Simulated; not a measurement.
I need a test of scalar relativity of H4PSi (charge -1), SMILES [SiH2-]P. Use the program, Python API. Use (for the species named): PBE0, cc-pVTZ basis, multiplicity 1, D4 dispersion.

```json
{"atom": "Si", "x (Å)": "-1.0518", "y (Å)": "-0.1640", "z (Å)": "0.4022"}
{"atom": "P", "x (Å)": "1.1308", "y (Å)": "0.2043", "z (Å)": "0.6041"}
{"atom": "H", "x (Å)": "-1.7272", "y (Å)": "1.1542", "z (Å)": "0.3194"}
{"atom": "H", "x (Å)": "-1.2560", "y (Å)": "-0.8797", "z (Å)": "-0.8813"}
{"atom": "H", "x (Å)": "1.5695", "y (Å)": "-1.0871", "z (Å)": "0.2305"}
{"atom": "H", "x (Å)": "1.3347", "y (Å)": "0.7724", "z (Å)": "-0.6749"}
```

`run_x2c.py`:
```python
# -*- coding: utf-8 -*-
"""H4PSi(-) with and without the spin-free two-component Hamiltonian."""

from dataclasses import dataclass

import dft
import numpy as np


@dataclass
class RunConfig:
    xc: str = "PBE0"
    vdw: str = "d4"
    charge: int = -1


cfg = RunConfig()


def main():
    geometry_ang = [
        ("Si", [-1.0518, -0.164, 0.4022]),
        ("P", [1.1308, 0.2043, 0.6041]),
        ("H", [-1.7272, 1.1542, 0.3194]),
        ("H", [-1.256, -0.8797, -0.8813]),
        ("H", [1.5695, -1.0871, 0.2305]),
        ("H", [1.3347, 0.7724, -0.6749]),
    ]
    molecule = dft.Crystal.molecule()
    for symbol, xyz in geometry_ang:
        molecule = molecule.atom(symbol, xyz)

    calculation = (
        molecule.calculation()
        .functional(cfg.xc, dispersion=cfg.vdw)
        .charge(cfg.charge)  # electrons removed from the neutral system
        .forces()  # minus the gradient of the free energy
    )
    # a set contracted for a scalar-relativistic Hamiltonian goes with the relativistic run
    sets = {"none": "cc-pVTZ", "scalar": "cc-pVTZ-DK"}
    found = {kind: calculation.basis(gaussian=basis).pseudopotentials(relativity=kind).run(threads=1, pin="off").report for kind, basis in sets.items()}
    for kind, each in found.items():
        dipole = 4.803205 * np.linalg.norm(each["charge_distribution"]["dipole_moment_e_ang"])
        print(f"{kind:7s} E = {each['free_energy_ev']:.4f} eV  dipole {dipole:.3f} D  largest force component {np.abs(each['forces_ev_ang']).max():.4f} eV/A")
    print(f"relativity lowers the total energy by {found['none']['free_energy_ev'] - found['scalar']['free_energy_ev']:.3f} eV")


if __name__ == "__main__":
    main()
```

```console
$ python run_x2c.py
none    E = -17225.0177 eV  dipole 3.199 D  largest force component 1.9259 eV/A
scalar  E = -17263.8922 eV  dipole 3.187 D  largest force component 1.9343 eV/A
relativity lowers the total energy by 38.874 eV
```

What to keep in mind:
- Total energies depend on the basis set; only differences at equal settings carry meaning.
- The geometry is a force-field or estimated start, not a minimum of this method. The basis set changes with the Hamiltonian (a set recontracted for scalar relativity), and most of the change in the total lies in the cores.
- An ion's dipole depends on the origin; the program takes it about the centre of nuclear charge.
- Anions want diffuse functions, which this basis lacks.
- The whole script took 6.3 s on 1 thread of Arm Neoverse V1 (shared host), peak memory 0.27 GiB.
